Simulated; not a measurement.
## Nudged elastic band run: C$_{3}$H$_{4}$ClFO

Input file:

```yaml
crystal:
  periodic: [false, false, false]
  atoms:
    - { symbol: F, position_ang: [-0.693695, -1.754956, 1.241739] }
    - { symbol: C, position_ang: [0.10315, -0.813866, 0.660768] }
    - { symbol: Cl, position_ang: [1.915055, -1.49387, 0.736233] }
    - { symbol: C, position_ang: [-0.227016, -0.234086, -0.769459] }
    - { symbol: C, position_ang: [-0.104404, 1.151506, -0.065794] }
    - { symbol: O, position_ang: [-0.00292, 0.505, 1.294615] }
    - { symbol: H, position_ang: [0.513285, -0.460235, -1.5506] }
    - { symbol: H, position_ang: [-1.247845, -0.481471, -1.101648] }
    - { symbol: H, position_ang: [-0.990175, 1.815732, -0.125057] }
    - { symbol: H, position_ang: [0.817564, 1.715148, -0.317698] }
magnetization:
  spin_polarized: true
basis:
  gaussian: { orbitals: STO-3G }
hamiltonian:
  xc: r2scan
  dispersion: d4
neb:
  order_check: false
  images: 5
  f_tol: 0.05
  max_iterations: 58
  final_atoms:
    - { symbol: F, position_ang: [-1.01930747, -1.19846203, 1.15301028] }
    - { symbol: C, position_ang: [0.05272639, -0.64097024, 0.51803513] }
    - { symbol: Cl, position_ang: [1.64345705, -1.53881426, 1.03539879] }
    - { symbol: C, position_ang: [-0.12676106, -0.24407686, -0.97200056] }
    - { symbol: C, position_ang: [-0.4008324, 1.30427359, -0.55044107] }
    - { symbol: O, position_ang: [0.17917005, 0.81546541, 0.99830129] }
    - { symbol: H, position_ang: [0.77048447, -0.47921905, -1.56963975] }
    - { symbol: H, position_ang: [-0.99847078, -0.7703156, -1.40070224] }
    - { symbol: H, position_ang: [-0.61288309, 0.92644737, 1.64457143] }
    - { symbol: H, position_ang: [0.59541584, 1.77457368, -0.85343432] }
  initial_path:
    images:
      - { positions_ang: [[-0.693695, -1.754956, 1.241739], [0.10315, -0.813866, 0.660768], [1.915055, -1.49387, 0.736233], [-0.227016, -0.234086, -0.769459], [-0.104404, 1.151506, -0.065794], [-0.00292, 0.505, 1.294615], [0.513285, -0.460235, -1.5506], [-1.247845, -0.481471, -1.101648], [-0.990175, 1.815732, -0.125057], [0.817564, 1.715148, -0.317698]] }
      - { positions_ang: [[-0.75863257, -1.61443507, 1.2419031], [0.11132334, -0.79194314, 0.64140317], [1.79493065, -1.56449093, 0.78778672], [-0.17098892, -0.25319402, -0.79524848], [-0.17769205, 1.1224235, -0.12613402], [0.10266367, 0.55762676, 1.19420278], [0.59192478, -0.43162631, -1.54017378], [-1.15866403, -0.56200443, -1.17449829], [-0.86933193, 1.71396274, 0.2175898], [0.61746606, 1.7725829, -0.443732]] }
      - { positions_ang: [[-0.82357014, -1.47391413, 1.2420672], [0.11949669, -0.77002029, 0.62203833], [1.6748063, -1.63511187, 0.83934044], [-0.11496184, -0.27230203, -0.82103796], [-0.2509801, 1.09334099, -0.18647403], [0.20824734, 0.61025352, 1.09379057], [0.67056456, -0.40301762, -1.52974755], [-1.06948307, -0.64253785, -1.24734859], [-0.74848887, 1.61219348, 0.5602366], [0.41736813, 1.8300178, -0.56976599]] }
      - { positions_ang: [[-0.8885077, -1.3333932, 1.24223129], [0.12767003, -0.74809743, 0.6026735], [1.55468195, -1.7057328, 0.89089416], [-0.05893477, -0.29141005, -0.84682744], [-0.32426815, 1.06425849, -0.24681405], [0.313831, 0.66288028, 0.99337835], [0.74920434, -0.37440893, -1.51932133], [-0.9803021, -0.72307128, -1.32019888], [-0.6276458, 1.51042422, 0.90288339], [0.21727019, 1.8874527, -0.69579999]] }
      - { positions_ang: [[-0.93210763, -1.28841614, 1.21249096], [0.10268882, -0.71238837, 0.57446071], [1.58427365, -1.65009328, 0.93906237], [-0.08154353, -0.27563232, -0.88855181], [-0.34978957, 1.14426352, -0.34802305], [0.26894402, 0.71374199, 0.99501933], [0.75629772, -0.40934564, -1.53609414], [-0.98635833, -0.73881938, -1.34703333], [-0.6227249, 1.31576527, 1.15011274], [0.34331874, 1.84982636, -0.74834477]] }
      - { positions_ang: [[-0.97570755, -1.24343909, 1.18275062], [0.0777076, -0.67667931, 0.54624792], [1.61386535, -1.59445377, 0.98723058], [-0.10415229, -0.25985459, -0.93027619], [-0.37531098, 1.22426855, -0.44923206], [0.22405703, 0.7646037, 0.99666031], [0.76339109, -0.44428235, -1.55286694], [-0.99241455, -0.75456749, -1.37386778], [-0.61780399, 1.12110632, 1.39734209], [0.46936729, 1.81220002, -0.80088954]] }
      - { positions_ang: [[-1.01930747, -1.19846203, 1.15301028], [0.05272639, -0.64097024, 0.51803513], [1.64345705, -1.53881426, 1.03539879], [-0.12676106, -0.24407686, -0.97200056], [-0.4008324, 1.30427359, -0.55044107], [0.17917005, 0.81546541, 0.99830129], [0.77048447, -0.47921905, -1.56963975], [-0.99847078, -0.7703156, -1.40070224], [-0.61288309, 0.92644737, 1.64457143], [0.59541584, 1.77457368, -0.85343432]] }
```

Launched with:

```bash
$ dft run input.yaml --threads 1 --pin off --max-ram 2048MiB --backend cpu --events-out ev --progress --plain --runs-dir out
```

Output, in part (warnings, iteration lines, the closing report on the highest movable image, with atoms numbered from 0):

```
NEB end point (image 0): max|allowed force component| = 1.573e-2 eV/Å (the criterion of neb.relax_end_points is 1.000e-2)
NEB end point (image 6): max|allowed force component| = 1.893e-2 eV/Å (the criterion of neb.relax_end_points is 1.000e-2)
NEB iter   1: max|band force component| = 6.306e0 eV/Å  barrier→ = 5.6969 eV  barrier← = 1.4124 eV  Δτ_max = 0.1986 Å  (205 SCF iters)
NEB iter   2: max|band force component| = 3.546e0 eV/Å  barrier→ = 4.6309 eV  barrier← = 0.3465 eV  Δτ_max = 0.1992 Å  (157 SCF iters)
NEB iter   3: max|band force component| = 1.757e0 eV/Å  barrier→ = 4.5358 eV  barrier← = 0.2514 eV  Δτ_max = 0.1858 Å  (149 SCF iters)
NEB iter   4: max|band force component| = 1.036e0 eV/Å  barrier→ = 4.5061 eV  barrier← = 0.2216 eV  Δτ_max = 0.2000 Å  (152 SCF iters)
NEB iter   5: max|band force component| = 1.040e0 eV/Å  barrier→ = 4.5573 eV  barrier← = 0.2728 eV  Δτ_max = 0.0700 Å  (159 SCF iters)
NEB iter   6: max|band force component| = 1.368e0 eV/Å  barrier→ = 4.3720 eV  barrier← = 0.0876 eV  CI = image 4  Δτ_max = 0.0986 Å  (155 SCF iters)
NEB iter   7: max|band force component| = 1.891e0 eV/Å  barrier→ = 4.5563 eV  barrier← = 0.2719 eV  CI = image 4  Δτ_max = 0.0499 Å  (152 SCF iters)
NEB iter   8: max|band force component| = 1.230e0 eV/Å  barrier→ = 4.5572 eV  barrier← = 0.2727 eV  CI = image 4  Δτ_max = 0.0769 Å  (149 SCF iters)
NEB iter   9: max|band force component| = 1.325e-1 eV/Å  barrier→ = 4.5420 eV  barrier← = 0.2576 eV  CI = image 4  Δτ_max = 0.0101 Å  (149 SCF iters)
NEB iter  10: max|band force component| = 1.129e-1 eV/Å  barrier→ = 4.5425 eV  barrier← = 0.2580 eV  CI = image 4  Δτ_max = 0.0085 Å  (132 SCF iters)
NEB iter  11: max|band force component| = 3.333e-2 eV/Å  barrier→ = 4.5423 eV  barrier← = 0.2579 eV  CI = image 4  Δτ_max = 0.0000 Å  (294 SCF iters)
Total energy: -20212.70774281 eV, -742.8033088830 hartree
Atom 0 at    -0.920437    -1.354868     1.212449 Å, force     0.003821    -0.003072     0.002539 eV/Å
Atom 1 at     0.078012    -0.681836     0.574230 Å, force    -0.032857     0.033080    -0.023991 eV/Å
Atom 2 at     1.747680    -1.498472     0.925453 Å, force     0.020397    -0.010688     0.005837 eV/Å
Atom 3 at    -0.167807    -0.224236    -0.900738 Å, force    -0.000019    -0.032003     0.010476 eV/Å
Atom 4 at    -0.287084     1.306026    -0.446838 Å, force    -0.009826     0.023184     0.001095 eV/Å
Atom 5 at     0.197263     0.747647     1.136472 Å, force    -0.005870    -0.012231     0.010142 eV/Å
Atom 6 at     0.669386    -0.503385    -1.562293 Å, force     0.004595     0.002871     0.004999 eV/Å
Atom 7 at    -1.102096    -0.666529    -1.291716 Å, force     0.001422     0.003673     0.000162 eV/Å
Atom 8 at    -0.819252     1.052881     1.136871 Å, force     0.017428    -0.005678    -0.007387 eV/Å
Atom 9 at     0.687335     1.771674    -0.780791 Å, force     0.000908     0.000863    -0.003872 eV/Å
Dipole moment:    -0.335865    -0.119272     0.065944 e Å
```

It converged. Neighbouring images differ by up to 2.5 eV, so the band resolves the path poorly. A vibrational analysis at the climbing image gives one clearly imaginary mode, 1079i cm⁻¹: a first-order saddle point. The orbitals stay closed-shell, which can raise the energy where a bond breaks towards radicals; this wasn't checked here. Limits of this set-up: minimal basis.

Final band (atoms are numbered from 1 in the order of the input):

```tsv
image	path coordinate (Å)	energy (kcal/mol)	C5–H9 (Å)	O6–H9 (Å)
0	0.00	0.0	1.11	2.17
1	0.58	0.8	1.11	2.16
2	1.16	10.3	1.10	1.97
3	1.74	68.7	1.20	1.47
4	2.32	104.7	1.69	1.06
5	2.76	99.4	2.12	1.03
6	3.19	98.8	2.24	1.03
```

Time of the run: 3.2 min on 1 CPU thread of a shared host.
